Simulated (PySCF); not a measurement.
Input for PySCF: U-B3LYP/6-31G* on P2, a point of a bond scan (R = 1.889 Å).

```python
from pyscf import gto, scf, dft, mp
from pyscf.data.elements import chemcore

mol = gto.M(
    atom='''
    P    -0.00000000   -0.00000000   -0.94474718
    P     0.00000000    0.00000000    0.94474718
    ''',
    basis='6-31g*',
    cart=True,
    charge=0, spin=0, verbose=3, max_memory=1800)
mf = dft.UKS(mol, xc='b3lyp')
mf.conv_tol = 1e-8
mf.max_cycle = 100
mf.init_guess_breaksym = True
mf.kernel()
if not mf.converged:
    mf = mf.newton().run(mf.mo_coeff, mf.mo_occ)
for _ in range(4):
    mo, _, stable, _ = mf.stability(return_status=True)
    if stable:
        break
    mf.kernel(mf.make_rdm1(mo, mf.mo_occ))
```

It printed:

```
converged SCF energy = -682.68879368363  <S^2> = 1.3463008e-11  2S+1 = 1
<class 'pyscf.dft.uks.UKS'> wavefunction is stable in the internal stability analysis
```

The run converged.

Cost: around 5 core-seconds (rough).
